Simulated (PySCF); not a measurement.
Gas-phase reaction: CHF₂ + 5 CF₂ + C₂H₃ (vinyl) ⇌ 4 C₂HF₃

Computed with PySCF and rigid-rotor harmonic-oscillator thermochemistry at 1 bar. † marks an energy on the PBE0/def2-TZVP geometry and frequencies; other levels use their own. 6-31G* has spherical d functions here. Open shells (unrestricted): CHF₂ (multiplicity 2), C₂H₃ (vinyl) (multiplicity 2); the rest are closed-shell singlets. B3LYP is the form with VWN-RPA correlation. CHF₂: computed as isolated molecules; such fragments, hydroxides, amides, oligomers or adducts are transient or little studied in the gas.

M06-2X/def2-TZVP† gives ΔH°(298 K) = -1108 kJ.

Question: What do PBE0/def2-QZVP†, B3LYP/6-31G*, PBE/def2-TZVP† give?

Answer: PBE0/def2-QZVP†: -1142 kJ; B3LYP/6-31G*: -1105 kJ; PBE/def2-TZVP†: -1120 kJ. For scale, ΔH°(298 K) is -1108 kJ at this level, -1053 kJ at ωB97M-V/def2-TZVP†, and runs from -1688 to -1015 kJ over the 14 levels computed.
